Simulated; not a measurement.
**Interaction energy ladder**

The pair of OH⁻ (SMILES [OH-], atoms 1–2) and C₃H₆ (SMILES C1CC1, atoms 3–11), both closed shells, in one local arrangement (a lower one may exist), relaxed at PBE0-D4/def2-TZVPD:

```
11
angstrom
O 0.6321 -0.6683 -2.5041
H -0.0248 -0.5621 -3.1992
C 0.3557 -0.4585 1.0932
C 0.3777 0.6681 0.1068
C -0.9222 0.2302 0.7102
H 0.5350 -1.4481 0.6887
H 0.7319 -0.2964 2.0996
H 0.5322 0.3639 -0.9504
H 0.7867 1.6173 0.4439
H -1.4023 0.8539 1.4591
H -1.6019 -0.3002 0.0521
```

Basis: def2-TZVPPD, with def2-QZVPPD for the basis limit; cores frozen in the correlated methods. B3LYP uses VWN-RPA correlation. Extrapolation: Hartree–Fock as exp(−7.88 √X), correlation as X^−2.97. Interaction energies count from these two fragments, frozen as in the pair, with the counterpoise correction; negative means bound.

(1) What is the interaction energy by CCSD(T) at an estimated basis limit (MP2 extrapolated from triple and quadruple zeta, plus CCSD(T) − MP2 in triple zeta)? (An estimate is asked for; the value comes from the calculation.)

(2) Which atoms make the shortest contact between the fragments?

The T1 diagnostic stays at or below 0.026.

## Answers

(1) The calculation gives: -42.9 kJ/mol. Hartree–Fock alone gives -28.9 kJ/mol at the basis limit. It counts from the two fragments frozen as in the pair.

The same quantity by other methods in triple zeta, and each one's difference from that estimate:
```
   method  E_int (kJ/mol)  difference
   PBE-D4           -47.6        -4.7
revPBE-D4           -46.5        -3.5
  BLYP-D4           -43.8        -0.9
r2SCAN-D4           -46.2        -3.2
   B97M-V           -43.2        -0.3
  PBE0-D4           -47.3        -4.3
 B3LYP-D4           -44.9        -2.0
 HSE06-D4           -47.3        -4.3
  wB97X-V           -42.1         0.9
  wB97M-V           -43.1        -0.2
   B2PLYP           -38.1         4.8
       HF           -28.7        14.3
      MP2           -39.3         3.7
     CCSD           -38.2         4.7
  CCSD(T)           -40.3         2.6
```
Differences are method less estimate.

(2) O1 and H8, 1.87 Å apart.

Energy to bend the free fragments (PBE0-D4 minima) into their shapes in the pair, CCSD(T)/def2-TZVPPD: OH⁻ 0.0 kJ/mol; C₃H₆ 3.4 kJ/mol. This must be added to the interaction energy to get the binding energy from relaxed fragments.

Basis-set superposition shift (counterpoise-corrected less uncorrected): CCSD(T) 3.4; MP2 3.4; HF 0.1; PBE0-D4 0.6; wB97M-V 0.4 kJ/mol.

For scale, one of the runs: CCSD(T)/def2-TZVPPD, 270 basis functions, launched by `dft run in.yaml --threads 4 --pin off --events-out ev --progress --plain --max-ram 9574MiB`. Time: 2.6 min of wall clock on 4 CPU threads of an Arm Neoverse V2; the host was shared. Peak host memory: 7.3 GiB.
